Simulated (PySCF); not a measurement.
## Relatives of oxazole: proton affinities (298 K, kJ/mol) at the best site tried

Computed at ωB97X-D3(BJ)/def2-TZVP // PBE0-D3(BJ)/def2-SVP with PySCF (density fitting, grid level 2). Enthalpies at 298.15 K use unscaled PBE0-D3(BJ)/def2-SVP harmonic frequencies.

Starting point: oxazole, `c1cocn1` (C3H3NO), 889 (`c1coc[nH+]1`).

| molecule | value | change | site or products |
| --- | --- | --- | --- |
| furan, `c1ccoc1` (C4H4O) | 834 | -55 | `C1=CC[O+]=C1` |
| pyrimidine, `c1cncnc1` (C4H4N2) | 901 | 12 | `c1cnc[nH+]c1` |
| thiazole, `c1cscn1` (C3H3NS) | 916 | 27 | `c1csc[nH+]1` |
| imidazole, `c1c[nH]cn1` (C3H4N2) | 959 | 70 | `c1c[nH+]c[nH]1` |
| `Cn1ccnc1` (C4H6N2) | 978 | 89 | `Cn1cc[nH+]c1` |

Gas phase, one low conformer a species, no spin-orbit coupling; the best conformer of a species may have been missed, which can turn small differences round.

How does the value change on going from the starting point to isoxazole, `c1cnoc1` (C3H3NO)?

It falls by 28 to 861 (`c1c[nH+]oc1`).

Cost: 7 timed runs behind this (inputs of 8 to 12 atoms) took 4.4 to 13 min of wall time each (median 5.3 min), on one thread of various AMD EPYC, Arm Neoverse and Intel Xeon processors. The hosts were shared with other jobs, which can slow a run.
